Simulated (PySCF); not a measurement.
ethylene (C2H4), SMILES C=C. Heavy atoms are numbered as in [CH2:1]=[CH2:2]. Hydrogens are named by the atom that carries them.

Geometry: B3LYP-D3(BJ)/def2-TZVP.

Method: M06-2X/def2-TZVPD run with PySCF.

Atomic charges (e), one atom of each kind:

```tsv
atom	IAO	meta-Löwdin
C1 (CH2)	-0.30	-0.24
H on C1	0.15	0.12
```
